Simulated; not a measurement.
# How the smallest direct gap on the k points sampled of zinc-blende InP moves with the method

No measured value is used here.

```tsv
level (code)	value (eV)
LDA+SOC	0.43
PBEsol+SOC	0.57
r²SCAN+SOC	1.11
PBE0	…
Hartree–Fock	7.12
```

Question: Fill in the missing entries.

Answer: 
- PBE0, value (eV): 2.06

Computed values are for a static lattice. Levels without +SOC have no spin–orbit coupling; where heavier elements are present it shifts gaps, mostly down, and can invert bands.  Values are at the measured cell. Cutoffs and k meshes differ between the levels. The program's density-functional and Hartree–Fock values are scalar-relativistic unless marked +SOC, with PAW data made under PBE.
